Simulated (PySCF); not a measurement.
**C3H5ClNO: g tensor and hyperfine couplings**

Species: C₃H₅ClNO (doublet state).
Cartesian coordinates in Å at the GFN2-xTB level; atoms count from 1:
```
atom  x, y, z in Å
N1     1.2794    0.8786   -0.1420
C2     0.9504   -0.3542   -0.5728
O3     1.6640   -1.0509   -1.2494
C4    -0.4610   -0.8024   -0.1136
C5    -1.4887   -0.0994   -0.8945
Cl6   -1.8569    1.5221   -0.5163
H7     0.5963    1.4728    0.2972
H8     2.1349    1.2943   -0.4735
H9    -0.5544   -0.5910    0.9533
H10   -0.5348   -1.8750   -0.2925
H11   -1.7237   -0.3921   -1.9021
```

The hyperfine couplings belong to this conformer and change with its torsions.

The species is `NC(=O)C[CH]Cl` [radical].

Method: PySCF, UKS B3LYP, pcH-1 on C Cl H N O, non-relativistic, mean-field spin-orbit, GIAO. Isolated species at its GFN2-xTB geometry (one conformer only). Couplings are sensitive to structure, and on GFN2-xTB geometries they can be far from those on DFT ones. No stability test was run, so a lower SCF solution isn't excluded.

| Quantity | Value |
| --- | --- |
| g1, g2, g3 | 2.00167, 2.00716, 2.00886 |
| g_iso | 2.00589 |
| Form of g | rhombic: the two nearest values differ by 24 % of g3 − g1 |
| ⟨S²⟩ | 0.7542 (exact 0.7500) |
| Total energy | -707.48765 Eh |
| Basis functions | 210 |

Hyperfine couplings atom by atom, in 10⁻⁴ cm⁻¹; T1 to T3 are the principal values of the dipolar part; ρ(0) is the spin density at the nucleus (1 × 10⁻⁴ cm⁻¹ = 2.998 MHz):

| atom | isotope | a_iso | of which spin–orbit | T1 | T2 | T3 | Mulliken spin population | ρ(0) (bohr⁻³) |
| --- | --- | --- | --- | --- | --- | --- | --- | --- |
| N1 | 14N | 1.6 | 0.0 | -0.2 | 0.0 | 0.2 | 0.00 | 0.0149 |
| C2 | 13C | 27.5 | 0.0 | -2.2 | -2.0 | 4.2 | 0.04 | 0.0734 |
| O3 | 17O | -0.7 | 0.0 | -4.0 | 1.5 | 2.5 | 0.03 | 0.0036 |
| C4 | 13C | -9.4 | 0.0 | -0.9 | -0.3 | 1.2 | -0.07 | -0.0252 |
| C5 | 13C | 51.5 | 0.2 | -26.2 | -26.0 | 52.2 | 0.92 | 0.1369 |
| Cl6 | 35Cl | 2.4 | 0.0 | -9.7 | -6.3 | 16.1 | 0.08 | 0.0168 |
| H7 | 1H | -0.1 | 0.0 | -1.1 | -0.3 | 1.4 | 0.00 | -0.0001 |
| H8 | 1H | 1.6 | 0.0 | -0.5 | -0.3 | 0.8 | 0.00 | 0.0011 |
| H9 | 1H | 15.9 | 0.0 | -1.5 | -1.4 | 3.0 | 0.02 | 0.0106 |
| H10 | 1H | 7.8 | 0.0 | -1.7 | -1.4 | 3.1 | 0.01 | 0.0053 |
| H11 | 1H | -16.9 | 0.0 | -11.9 | -0.7 | 12.6 | -0.04 | -0.0113 |

Largest spin populations (Mulliken): C5 (+0.92), Cl6 (+0.08) and C4 (-0.07). No atom but C5 exceeds +0.15. The positive populations add up to 1.11 and the negative ones to -0.11, together 2S = 1. The angles at C5 add up to 355.4°, so it is nearly planar; its axial dipolar tensor and the negative coupling of its proton fit spin in a p orbital normal to that plane.

Axes: g2 points within 12° of the C5–Cl6 bond.

Under fast tumbling the dipolar parts average out, and these isotropic splittings remain: 1 × 1H (H11, I = 1/2, 2 lines) with 1.80 mT, 2 × 1H (H9/H10, I = 1/2, 3 lines) with 1.27 mT, 1 × 35Cl (Cl6, I = 3/2, 4 lines) with 0.26 mT, 1 × 1H (H8, I = 1/2, 2 lines) with 0.17 mT and 1 × 14N (N1, I = 1, 3 lines) with 0.17 mT.

Nuclei that the bonding pattern makes equivalent are averaged, as if the motion that swaps them (rotation, inversion, ring flip) were fast. H7 and H8 aren't averaged: N1 is flat or nearly so (angle sum 358°), and its turn about the short N1–C2 bond (1.35 Å) is taken as slow. The 1H value of +35.6 MHz is a mean of couplings from 23.5 to 47.6 MHz in this one geometry, not an average over conformers.

Main isotope only: 35Cl (natural samples also hold 24 % 37Cl, magnetic too, which adds its own pattern).

The 13C coupling of C5 (154.4 MHz) shows only in satellite lines or after enrichment, since that isotope makes up about 1.07 % of natural carbon.

The spin density at the nucleus, in bohr⁻³, is negative for C4 (-0.0252) and H11 (-0.0113), for instance. A restricted open-shell determinant has no negative spin density anywhere; here it arises because α and β orbitals differ (spin polarisation).

The PySCF run behind this (11 atoms in its input) took 40 s (wall time) on one thread of Arm Neoverse V1, with a peak memory of 0.74 GiB. The host was shared, so the time is rough.
